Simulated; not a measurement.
# AlBCl (quartet): inputs that go wrong

2 inputs are run for AlBCl (quartet) as typed; the log has to tell whether the result can be used and what must change.

Method: the settings change from run to run; program: unnamed code, Gaussian basis.

## 1. What is computed

The geometry is a PBE0/def2-TZVP stationary point (not a proven minimum) of the parent state, kept for this charge and spin.

3 atoms, charge 0, spin multiplicity 4.

Atoms are counted from 1 here; the program's logs count them from 0.

Bond lengths: B1–Al2 2.149 Å, Al2–Cl3 2.113 Å. Angles: B1–Al2–Cl3 121.7°.

## 2. Input 1

The input, in.yaml:

```yaml
crystal:
  periodic: [false, false, false]
  atoms:
    - {symbol: B, position_ang: [0.000000, 0.761887, -2.406751]}
    - {symbol: Al, position_ang: [0.000000, -0.553323, -0.706867]}
    - {symbol: Cl, position_ang: [0.000000, 0.188778, 1.271874]}
basis:
  gaussian: {orbitals: 6-31G}
magnetization: {spin_polarized: true, initial_magnetization: 3}
hamiltonian: {xc: {name: r2SCAN}}
correlation: {method: ccsd, electrons: outside_noble_gas}
symmetry: c1
output: {forces: true}
```

Launch:

```console
> dft run in.yaml --threads 1 --pin off --events-out ev --progress --plain --max-ram 2393MiB
```

The program printed:

```text
Error: YAML parse error: error: line 12 column 1: unknown field `symmetry`, expected one of crystal, accuracy, basis, kpoints, hamiltonian, magnetization, projection, total_charge, correlation, batch, efield, external_charges, scf, relax, neb, saddle, md, ramp, phonons, dielectric, real_time, elastic, magnetic_configurations, gw, evaluate, workflow, output, checkpoint, execution
  --> <input>:12:1
   |
10 | hamiltonian: {xc: {name: r2SCAN}}
11 | correlation: {method: ccsd, electrons: outside_noble_gas}
12 | symmetry: c1
   | ^ unknown field `symmetry`, expected one of crystal, accuracy, basis, kpoints, hamiltonian, magnetization, projection, total_charge, correlation, batch, efield, external_charges, scf, relax, neb, saddle, md, ramp, phonons, dielectric, real_time, elastic, magnetic_configurations, gw, evaluate, workflow, output, checkpoint, execution
13 | output: {forces: true}
   |
```

It took 0.03 s on 1 thread of Intel Xeon Platinum 8259CL at 2.50GHz, shared host.

**Diagnosis.** The run was refused. The input holds a key that the program doesn't read here. Cure: remove it or spell it as the reference does.

## 3. Input 2

The input, in.yaml:

```yaml
crystal:
  periodic: [false, false, false]
  atoms:
    - {symbol: B, position_ang: [0.000000, 0.761887, -2.406751]}
    - {symbol: Al, position_ang: [0.000000, -0.553323, -0.706867]}
    - {symbol: Cl, position_ang: [0.000000, 0.188778, 1.271874]}
basis:
  gaussian: {orbitals: 6-31G}
magnetization: {spin_polarized: false, initial_magnetization: 3}
correlation: {method: fic_mrcisd_q, electrons: valence, active_space: {window: {electrons: 5, orbitals: 5}, states: [{multiplicity: 4, weights: [1, 1]}], root: 5}}
accuracy: high
scf: {lower_state_search: off}
```

Launched as before.

The program printed:

```text
Error: the active space averages no state 5, counted from zero
```

Run time: 0.03 s. Hardware: 1 thread of Intel Xeon Platinum 8259CL at 2.50GHz, shared host.

Diagnosis: The run was refused. The root asked for lies beyond the states averaged. To mend it, average more states or name a lower root.

## 4. How the runs ended

```csv
input,level,ended,cause,time
1,CCSD/6-31G,refused,the input holds a key that the program doesn't read here,0.03 s
2,"MRCISD+Q(5,5)/6-31G",refused,the root asked for lies beyond the states averaged,0.03 s
```

2 refused.
